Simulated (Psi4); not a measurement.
# wB97X-D/def2-SVP (sweep point 6) run of HF (hydrogen fluoride)

Aim: the vertical electron affinity of HF (hydrogen fluoride) at wB97X-D/def2-SVP (sweep point 6), from 2 runs. 

The calculation is run with Psi4 1.11.

4 further runs of the same task are left out: 4 set aside as unsound or not needed.

**1. The system as given**

The species is HF (2 atoms), meant as a singlet with charge 0. As SMILES, `F`. The coordinates come from a PBE0-D4/def2-TZVP relaxation.

Bond lengths: F1–H2 0.920 Å.

**2. A single-point energy at wB97X-D/def2-SVP (sweep point 6)**

Input file job.dat:

```
memory 1.6 GB

molecule system {
  0 1
  F     -0.390000     0.144600    -0.196400
  H      0.390000    -0.144600     0.196400
  symmetry c1
}

set basis def2-SVP
set puream true
set scf_type pk
set dft_radial_points 99
set dft_spherical_points 590

E, wfn = energy("wb97x-d", return_wfn=True)
```

Launch:

```bash
$ psi4 -n 1 job.dat job.out
```

job.out:

```text
Psi4 1.11 release

   => Loading Basis Set <=

    Name: DEF2-SVP
    Role: ORBITAL
    Keyword: BASIS

   => WB97X-D: Empirical Dispersion <=

    Chai and Head-Gordon Dispersion Correction

        s6 =       1.000000

         ---------------------------------------------------------
                                   SCF
                              RKS Reference
                        1 Threads,   1525 MiB Core
         ---------------------------------------------------------

  ==> Geometry <==

    Molecular point group: c1
    Full point group: C_inf_v

    Geometry (in Angstrom), charge = 0, multiplicity = 1:

       Center              X                  Y                   Z               Mass
    ------------   -----------------  -----------------  -----------------  -----------------
         F            0.000000000000    -0.000000000000    -0.046343560919    18.998403162730
         H           -0.000000000000     0.000000000000     0.873617568695     1.007825032230

  Running in c1 symmetry.

  Rotational constants: A = ************  B =     20.81232  C =     20.81232 [cm^-1]
  Rotational constants: A = ************  B = 623937.69066  C = 623937.69066 [MHz]
  Nuclear repulsion =    5.176952311050555

  Charge       = 0
  Multiplicity = 1
  Electrons    = 10
  Nalpha       = 5
  Nbeta        = 5

  ==> Algorithm <==

  SCF Algorithm Type is PK.
  DIIS enabled.
  MOM disabled.
  Fractional occupation disabled.
  Guess Type is SAD.
  Energy threshold   = 1.00e-06
  Density threshold  = 1.00e-06
  Integral threshold = 1.00e-12

  ==> Primary Basis <==

  Basis Set: DEF2-SVP
    Blend: DEF2-SVP
    Number of shells: 9
    Number of basis functions: 19
    Number of Cartesian functions: 20
    Spherical Harmonics?: true
    Max angular momentum: 2

  ==> DFT Potential <==

   => LibXC <=

    Version 7.1.2

   => Composite Functional: WB97X-D <=

    wB97X-D Hyb-GGA Exchange-Correlation Functional

    Deriv               =              1
    GGA                 =           TRUE
    Meta                =          FALSE

    Exchange Hybrid     =           TRUE
    MP2 Hybrid          =          FALSE

   => Exchange-Correlation Functionals <=

    1.0000   wB97X-D range-separated functional

   => Exact (HF) Exchange <=

    0.7780            HF,LR [omega = 0.2000]
    0.2220               HF

   => LibXC Density Thresholds  <==

    XC_HYB_GGA_XC_WB97X_D:  1.00E-14

   => Molecular Quadrature <=

    Radial Scheme          =       TREUTLER
    Pruning Scheme         =           NONE
    Nuclear Scheme         =       TREUTLER

    Blocking Scheme        =         OCTREE
    BS radius alpha        =              1
    Pruning alpha          =              1
    Radial Points          =             99
    Spherical Points       =            590
    Total Points           =         114063
    Total Blocks           =            913
    Max Points             =            256
    Max Functions          =             19
    Weights Tolerance      =       1.00E-15

  ==> Integral Setup <==

  Using in-core PK algorithm.
   Calculation information:
      Number of atoms:                   2
      Number of AO shells:               9
      Number of primitives:             17
      Number of atomic orbitals:        20
      Number of basis functions:        19

      Integral cutoff                 1.00e-12
      Number of threads:                 1

  Performing in-core PK
  Using 54435 doubles for integral storage.
  We computed 1035 shell quartets total.
  Whereas there are 1035 unique shell quartets.

  Computing range-separated integrals for PK
  We computed 1035 wK shell quartets total.
  Whereas there are 1035 wK unique shell quartets.

  ==> DiskJK: Disk-Based J/K Matrices <==

    J tasked:                  Yes
    K tasked:                  Yes
    wK tasked:                 Yes
    Omega:               2.000E-01
    Memory [MiB]:             1082
    Schwarz Cutoff:          1E-12

  Cached 100.0% of DFT collocation blocks in 0.060 [GiB].

  Minimum eigenvalue in the overlap matrix is 4.9013637106E-02.
  Reciprocal condition number of the overlap matrix is 1.6340503911E-02.
    Using symmetric orthogonalization.

  ==> Pre-Iterations <==

  SCF Guess: Superposition of Atomic Densities via on-the-fly atomic UHF (no occupation information).

   -------------------------
    Irrep   Nso     Nmo
   -------------------------
     A         19      19
   -------------------------
    Total      19      19
   -------------------------

  ==> Iterations <==

                        Total Energy        Delta E     RMS |[F,P]|

   @RKS iter SAD:  -100.04029978537194   -1.00040e+02   0.00000e+00
   @RKS iter   1:  -100.28095842778748   -2.40659e-01   1.99409e-02 DIIS/ADIIS
   @RKS iter   2:  -100.28836380634188   -7.40538e-03   1.98294e-02 DIIS/ADIIS
   @RKS iter   3:  -100.32960236347367   -4.12386e-02   5.89693e-04 DIIS/ADIIS
   @RKS iter   4:  -100.32964896842113   -4.66049e-05   1.30578e-04 DIIS/ADIIS
   @RKS iter   5:  -100.32965174204830   -2.77363e-06   1.43476e-05 DIIS
   @RKS iter   6:  -100.32965178608535   -4.40371e-08   1.50062e-06 DIIS
   @RKS iter   7:  -100.32965178703935   -9.54003e-10   1.98740e-07 DIIS
  Energy and wave function converged.

  ==> Post-Iterations <==

   Electrons on quadrature grid:
      Ntotal   =    9.9999999942 ; deviation = -5.833e-09

    Orbital Energies [Eh]
    ---------------------

    Doubly Occupied:

       1A    -24.782531     2A     -1.257906     3A     -0.614802
       4A     -0.477224     5A     -0.477224

    Virtual:

       6A      0.139307     7A      0.663458     8A      1.220057
       9A      1.220057    10A      1.237155    11A      1.441714
      12A      1.547562    13A      1.547562    14A      2.371898
      15A      3.189947    16A      3.189948    17A      3.505054
      18A      3.505054    19A      4.338337

    Final Occupation by Irrep:
              A
    DOCC [     5 ]
    NA   [     5 ]
    NB   [     5 ]

  @RKS Final Energy:  -100.32965178703935

   => Energetics <=

    Nuclear Repulsion Energy =              5.1769523110505551
    One-Electron Energy =                -150.5663562556440525
    Two-Electron Energy =                  52.7190173567227305
    DFT Exchange-Correlation Energy =      -7.6592645933054078
    Empirical Dispersion Energy =          -0.0000006058631474
    VV10 Nonlocal Energy =                  0.0000000000000000
    Total Energy =                       -100.3296517870393387

Computation Completed

Properties will be evaluated at   0.000000,   0.000000,   0.000000 [a0]

Properties computed using the SCF density matrix

 Multipole Moments:

 ------------------------------------------------------------------------------------
     Multipole            Electronic (a.u.)      Nuclear  (a.u.)        Total (a.u.)
 ------------------------------------------------------------------------------------

 L = 1.  Multiply by 2.5417464519 to convert [e a0] to [Debye]
 Dipole X            :          0.0000000           -0.0000000            0.0000000
 Dipole Y            :          0.0000000            0.0000000            0.0000000
 Dipole Z            :         -0.1258026            0.8627082            0.7369056
 Magnitude           :                                                    0.7369056

 ------------------------------------------------------------------------------------

	total time  =          3 seconds =       0.05 minutes

    Psi4 run time: 0:00:02.96
```

It took 5.4 s on 1 thread of Intel Xeon Platinum 8488C (Sapphire Rapids), shared host; peak memory 0.26 GiB.

**3. The doublet anion at the same level**

Input file fh.in:

```
memory 1.6 GB

molecule m {
  -1 2
  F     -0.390000     0.144600    -0.196400
  H      0.390000    -0.144600     0.196400
  symmetry c1
}

set {
  basis                def2-SVP
  reference            uks
  puream               true
  scf_type             pk
  dft_radial_points    99
  dft_spherical_points 590
  maxiter              100
}

result, w = energy('wb97x-d', return_wfn=True)
```

Launch:

```bash
$ psi4 fh.in fh.out -n 1
```

fh.out:

```text
[...]
  Running in c1 symmetry.
[...]
  Nuclear repulsion =    5.176952311050555
[...]
  Multiplicity = 2
[...]
  Nalpha       = 6
  Nbeta        = 5
[...]
    Number of basis functions: 19
[...]
   @UKS iter   1:  -100.08867955959440   -4.83798e-02   2.57154e-02 ADIIS/DIIS
[...]
   @UKS iter   8:  -100.17225453061363   -6.14278e-10   1.98021e-07 DIIS
[...]
   @S^2 Observed:                7.503188621E-01
[...]
    Orbital Energies [Eh]
    ---------------------
    Alpha Occupied:
       1A    -24.419040     2A     -0.908148     3A     -0.277065
       4A     -0.138041     5A     -0.138041     6A      0.187315
    Alpha Virtual:
       7A      1.018217     8A      1.518423     9A      1.544492
      10A      1.544492    11A      1.765150    12A      1.925745
      13A      1.925745    14A      2.756047    15A      3.529697
      16A      3.529697    17A      3.852096    18A      3.852096
      19A      4.679889
    Beta Occupied:
[...]
  @UKS Final Energy:  -100.17225453061363
   => Energetics <=
    Nuclear Repulsion Energy =              5.1769523110505551
    One-Electron Energy =                -153.8874075312547802
    Two-Electron Energy =                  56.3207459484356789
    DFT Exchange-Correlation Energy =      -7.7825446529819322
    Empirical Dispersion Energy =          -0.0000006058631474
    VV10 Nonlocal Energy =                  0.0000000000000000
    Total Energy =                       -100.1722545306136425
[...]
 Multipole Moments:
 ------------------------------------------------------------------------------------
     Multipole            Electronic (a.u.)      Nuclear  (a.u.)        Total (a.u.)
 ------------------------------------------------------------------------------------
 L = 1.  Multiply by 2.5417464519 to convert [e a0] to [Debye]
 Dipole X            :         -0.0000000           -0.0000000           -0.0000000
 Dipole Y            :         -0.0000000            0.0000000            0.0000000
 Dipole Z            :         -2.0342947            0.8627082           -1.1715865
 Magnitude           :                                                    1.1715865
[...]
```

It took 3.9 s on 1 thread of Intel Xeon Platinum 8488C (Sapphire Rapids), shared host; peak memory 0.26 GiB.

**4. What came out**

Level: wB97X-D/def2-SVP (sweep point 6).

| quantity | value |
| --- | --- |
| singlet HF: total energy | -100.32965 Eh |
| singlet HF: dipole moment | 1.87 D |
| singlet HF: HOMO energy | -12.99 eV |
| singlet HF: LUMO energy | 3.79 eV |
| singlet HF: HOMO–LUMO gap | 16.78 eV |
| singlet HF: dispersion energy | 0.00 kJ/mol |
| doublet anion: total energy | -100.17225 Eh |
| doublet anion: HOMO energy (highest over α and β) | 5.10 eV |
| doublet anion: LUMO energy (lowest over α and β) | 13.82 eV |
| doublet anion: dispersion energy | 0.00 kJ/mol |
| doublet anion: ⟨S²⟩ | 0.750 |
| vertical electron affinity (to the doublet anion) | -4.283 eV |

What this shows: The anion lies 4.28 eV (99 kcal/mol) above the neutral: the electron isn't bound at this level, and such a value depends on the basis. Without diffuse functions anions come out too high. The HOMO (doublet anion) lies at positive energy, 5.10 eV; only total energies tell whether the electron is bound.
